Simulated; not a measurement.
A made-up structure of C$_{3}$HO, doublet:

```json
{"atom": "C1", "x (Å)": "-0.1895", "y (Å)": "1.2874", "z (Å)": "-0.2478"}
{"atom": "C2", "x (Å)": "-0.0224", "y (Å)": "0.0589", "z (Å)": "-0.0225"}
{"atom": "C3", "x (Å)": "0.6536", "y (Å)": "-2.1941", "z (Å)": "0.6946"}
{"atom": "O4", "x (Å)": "0.3789", "y (Å)": "-1.1045", "z (Å)": "0.3908"}
{"atom": "H5", "x (Å)": "-0.8206", "y (Å)": "1.9524", "z (Å)": "-0.8151"}
```

It is relaxed with PBE-D4/def2-SVP and then PBE0-D4/def2-TZVP. Atoms count as bonded within 1.22 times the sum of their covalent radii (H–H: 0.88 Å). The end point is not checked to be a true minimum.

**Question.** Does its bonding change? (A judgement: the text doesn't fix the answer.)

**Answer.** Computed: No: no bond forms or breaks.

Where it ends: The first stage lowers the energy by 0.81 eV in 11 steps. It ends as C₃HO ([C][O][C][CH]):
C1  (-0.367, 1.074, -0.379)
C2  (0.122, 0.094, 0.094)
C3  (0.340, -2.159, 0.433)
O4  (0.722, -0.945, 0.663)
H5  (-0.817, 1.936, -0.811)
(Å)

Labels in which every atom is bracketed show which atoms are joined, not bond orders.

For scale, one of the runs: PBE0-D4/def2-TZVP relaxation, 130 basis functions, launched by `dft run in.yaml --threads 2 --pin off --events-out ev --progress --plain --max-ram 4352MiB`. The run took about 20 s on 2 CPU threads of an Arm Neoverse V2 (shared host).
